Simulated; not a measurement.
Spinel ZnGa2O4 was calculated with PBEsol-D3(BJ) (PAW).

Run with plane-wave cutoff 520 eV, 8×8×8 k mesh, Fermi–Dirac smearing 0.01 eV, scalar-relativistic PAW data made under PBE.

The cell is scaled about its equilibrium volume:

Shape and atoms are relaxed at each volume.

```tsv
V (Å³/atom)	P (GPa)	direct gap at Γ (eV)	smallest gap on the k mesh (eV)
9.791	8.73	3.098	2.895
9.995	4.13	2.949	2.751
10.199	0.02	2.806	2.611
10.403	-3.67	2.667	2.476
10.607	-6.97	2.532	2.345
```

The fundamental gap (2.61 eV at the equilibrium volume, with added k points) lies elsewhere than Γ–Γ.

Note: the bulk modulus comes from volumes at which shape and atoms were relaxed.

Spin–orbit coupling is not included.
